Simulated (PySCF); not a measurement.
Atomic charges against the basis set

C₅H₁₃N.
Atom-mapped SMILES: `[CH3:1][CH2:2][CH2:3][CH2:4][NH:5][CH3:6]` (hydrogens: H7, H8, H9 on C1; H10, H11 on C2; H12, H13 on C3; H14, H15 on C4; H16 on N5; H17, H18, H19 on C6)

PBE0 throughout (PySCF), one geometry, spherical d and f functions. One conformer (not necessarily the lowest) at the PBE0-D3(BJ)/def2-SVP geometry, without solvent, vibrations or thermal averaging. Atoms taken as equivalent share a column and are averaged. The first 7 of 12 kinds of atom are listed.

Mulliken charges (e):

| basis | functions | C1 | C2 | C3 | C4 | N5 | C6 | H7/H8/H9 |
| --- | --- | --- | --- | --- | --- | --- | --- | --- |
| STO-3G | 43 | -0.231 | -0.138 | -0.140 | -0.061 | -0.331 | -0.152 | +0.076 |
| 6-31G | 80 | -0.490 | -0.317 | -0.308 | -0.155 | -0.590 | -0.338 | +0.162 |
| 6-31G* | 110 | -0.523 | -0.320 | -0.327 | -0.162 | -0.570 | -0.372 | +0.171 |
| def2-SVP | 149 | -0.062 | -0.111 | -0.094 | +0.092 | -0.338 | +0.037 | +0.039 |
| pcSseg-1 | 167 | -0.268 | -0.285 | -0.263 | -0.020 | -0.514 | -0.122 | +0.112 |
| 6-311+G(2d,p) | 240 | -0.704 | -0.041 | -0.198 | -0.288 | -0.214 | -0.307 | +0.144 |
| def2-TZVP | 264 | -0.358 | -0.181 | -0.193 | -0.118 | -0.293 | -0.291 | +0.118 |

IAO charges (e):

```
        basis  functions      C1      C2      C3      C4      N5      C6  H7/H8/H9
       STO-3G         43  -0.391  -0.253  -0.253  -0.178  -0.308  -0.319    +0.131
        6-31G         80  -0.427  -0.253  -0.257  -0.159  -0.393  -0.330    +0.141
       6-31G*        110  -0.407  -0.240  -0.246  -0.133  -0.400  -0.298    +0.134
     def2-SVP        149  -0.396  -0.234  -0.240  -0.128  -0.394  -0.287    +0.130
     pcSseg-1        167  -0.406  -0.242  -0.246  -0.133  -0.406  -0.296    +0.134
6-311+G(2d,p)        240  -0.419  -0.247  -0.253  -0.138  -0.420  -0.307    +0.138
    def2-TZVP        264  -0.420  -0.247  -0.253  -0.137  -0.417  -0.306    +0.138
```

Hirshfeld charges (e):

| basis | functions | C1 | C2 | C3 | C4 | N5 | C6 | H7/H8/H9 |
| --- | --- | --- | --- | --- | --- | --- | --- | --- |
| STO-3G | 43 | -0.042 | -0.010 | -0.014 | +0.040 | -0.196 | +0.015 | +0.013 |
| 6-31G | 80 | -0.100 | -0.049 | -0.054 | -0.013 | -0.178 | -0.057 | +0.033 |
| 6-31G* | 110 | -0.100 | -0.052 | -0.057 | -0.017 | -0.173 | -0.059 | +0.033 |
| def2-SVP | 149 | -0.111 | -0.059 | -0.067 | -0.023 | -0.159 | -0.071 | +0.037 |
| pcSseg-1 | 167 | -0.114 | -0.063 | -0.070 | -0.025 | -0.167 | -0.072 | +0.038 |
| 6-311+G(2d,p) | 240 | -0.115 | -0.070 | -0.075 | -0.032 | -0.173 | -0.074 | +0.039 |
| def2-TZVP | 264 | -0.118 | -0.069 | -0.075 | -0.032 | -0.169 | -0.077 | +0.039 |

Problem. Which scheme is steadiest as the basis changes?

Solution. Largest range over the bases for any column: Hirshfeld 0.09 e, IAO 0.11 e, Mulliken 0.64 e. Hirshfeld charges move least and Mulliken charges most, counted in e. Without the minimal STO-3G basis the ranges are Hirshfeld 0.02, IAO 0.04, Mulliken 0.64 e.

Problem. How much do the charges still move between the two largest bases, 6-311+G(2d,p) and def2-TZVP?

Solution. At most, over all atoms: Mulliken 0.345 e, IAO 0.003 e, Hirshfeld 0.004 e.

Problem. What do the same runs give for the total energy, the frontier levels and the dipole moment?

Solution. 
```tsv
basis	energy (Eh)	HOMO (eV)	LUMO (eV)	μ (D)
STO-3G	-249.7524	-3.51	9.57	1.04
6-31G	-252.7200	-5.84	2.74	1.08
6-31G*	-252.7863	-6.03	2.80	0.88
def2-SVP	-252.6130	-6.13	1.88	0.83
pcSseg-1	-252.7598	-6.25	1.55	0.90
6-311+G(2d,p)	-252.8662	-6.35	0.38	0.88
def2-TZVP	-252.8836	-6.32	1.18	0.83
```

The dipole is fixed by the density alone, so its range of 0.25 D shows that the density itself changes with the basis, not only its division among atoms.

Wall time of the runs with 19 atoms in the input: PBE0/STO-3G NMR shielding, 3 s; PBE0/6-31G NMR shielding, 6.3 s; PBE0/6-31G* NMR shielding, 12 s; PBE0/def2-SVP NMR shielding, 17 s; PBE0/pcSseg-1 NMR shielding, 24 s; PBE0/def2-TZVP NMR shielding, 31 s; PBE0/6-311+G(2d,p) NMR shielding, 31 s. They ran on one thread of Arm Neoverse V1 (where recorded). Each time covers all that its run computed. Some hosts were shared with other jobs, which can slow a run.
